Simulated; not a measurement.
Input for the program: R-wB97X-V/def2-TZVPPD on CH3Cl (SMILES CCl) with ghost functions, monomers drawn apart or pushed together. Files ending in .json are basis or fitting sets from the Basis Set Exchange.

Input:
```yaml
crystal:
  periodic: [false, false, false]
  atoms:
    - {symbol: C, position_ang: [-0.62934311, -0.92796394, 4.34428471]}
    - {symbol: Cl, position_ang: [1.16091314, -0.86009169, 4.18303217]}
    - {symbol: H, position_ang: [-1.06066778, -0.69290530, 3.37559863]}
    - {symbol: H, position_ang: [-0.90114538, -1.93133157, 4.65703036]}
    - {symbol: H, position_ang: [-0.92754030, -0.19852938, 5.09090630]}
basis:
  gaussian:
    orbitals: def2-TZVPPD.json
    ghost_atoms:
      - {symbol: S, position_ang: [-0.31625139, 0.11783703, -0.45729565]}
      - {symbol: H, position_ang: [-0.22977986, 1.43462952, -0.20979202]}
      - {symbol: H, position_ang: [0.59313329, -0.17891188, 0.48813437]}
hamiltonian:
  xc: {name: wB97X-V}
scf: {lower_state_search: off}
```

The log:

```
WARN dft: RAYON_NUM_THREADS=1 ignored (pool sized by the plan → 1); use --threads N
Functional definition: wB97X-V
these checks for a lower state are left out or cut short: stability, starts, cluster_reference, orbital_swaps, neighbouring_geometries, increment
integrals: 0.18 GiB planned
1097 factors; their error is unknown
integrals: 0.22 GiB planned
287 factors; integrals over basis functions are off by at most 3.8e-5 eV
mean field: 1.26 GiB planned
mean field evaluation 1: about -13606.4857 eV, gradient 1.9e1 eV
mean field evaluation 2: about -13606.9924 eV, gradient 1.1e1 eV
mean field evaluation 4: about -13607.2722 eV, gradient 5.3e-1 eV
mean field evaluation 8: about -13607.2862 eV, gradient 1.8e-2 eV
mean field evaluation 16: about -13607.2862 eV, gradient 2.6e-6 eV
mean field -13607.28619501 eV, -500.0585443167 hartree, gradient 2.6e-6 eV, S^2 0.000000; 0 other end points of the search recorded, 0 dependent functions left out
reference -13607.28619260 eV, -500.0585442281 hartree; 13, 13 occupied and 211, 211 virtual orbitals, 1097 factors
Total energy: -13607.28619260 eV, -500.0585442281 hartree
Checks for a lower state left out: stability, starts, cluster_reference, orbital_swaps, neighbouring_geometries, increment
```

The calculation finished and met its thresholds.

Cost: around 6 core-seconds (rough).
